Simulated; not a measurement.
Interaction energy ladder

The pair of H2S (SMILES S, atoms 1–3) and CH2F2 (SMILES FCF, atoms 4–8), both closed shells, in one local arrangement (a lower one may exist), relaxed at PBE0-D4/def2-TZVP:

S1  (-0.582, -0.125, -2.353)
H2  (-0.399, -1.241, -1.630)
H3  (0.603, 0.374, -1.968)
F4  (1.176, 0.725, 0.713)
C5  (0.017, 0.241, 1.222)
F6  (0.030, -1.107, 1.095)
H7  (-0.030, 0.493, 2.284)
H8  (-0.815, 0.640, 0.637)
(Å)

Program: an electronic-structure code. Basis: def2-TZVPPD, with def2-QZVPPD for the basis limit. Cores are frozen in the correlated methods. B3LYP uses VWN-RPA correlation. Extrapolation: Hartree–Fock as exp(−7.88 √X), correlation as X^−2.97. Interaction energies count from these two fragments, frozen as in the pair, with the counterpoise correction; negative means bound.

**Question.** What is the interaction energy by CCSD(T) at an estimated basis limit (MP2 extrapolated from triple and quadruple zeta, plus CCSD(T) − MP2 in triple zeta)? (An estimate is asked for; the value comes from the calculation.)

**Answer.** The calculation gives: -9.7 kJ/mol. Hartree–Fock alone gives -1.4 kJ/mol at the basis limit. It counts from the two fragments frozen as in the pair.

The same quantity by other methods in triple zeta, and each one's difference from that estimate:
```
   method  E_int (kJ/mol)  difference
   PBE-D4           -10.1        -0.5
revPBE-D4            -8.6         1.1
  BLYP-D4            -8.4         1.2
r2SCAN-D4           -10.1        -0.4
   B97M-V            -9.6         0.1
  PBE0-D4            -9.9        -0.2
 B3LYP-D4            -9.3         0.3
 HSE06-D4            -9.8        -0.1
  wB97X-V           -10.0        -0.4
  wB97M-V            -9.7         0.0
   B2PLYP            -5.6         4.1
       HF            -1.4         8.2
      MP2            -8.6         1.1
     CCSD            -7.4         2.3
  CCSD(T)            -8.4         1.2
```
Differences are method less estimate.

Basis-set superposition shift (counterpoise-corrected less uncorrected): CCSD(T) 2.2; MP2 2.0; HF 0.3; PBE0-D4 0.3; wB97M-V 0.3 kJ/mol.

The T1 diagnostic stays at or below 0.012.

For scale, one of the runs: CCSD(T)/def2-TZVPPD, 236 basis functions, launched by `dft run in.yaml --threads 4 --pin off --events-out ev --progress --plain --max-ram 9574MiB`. Hardware: 4 CPU threads of an Arm Neoverse V1, shared host. Wall time 110 s; peak host memory 4.5 GiB.
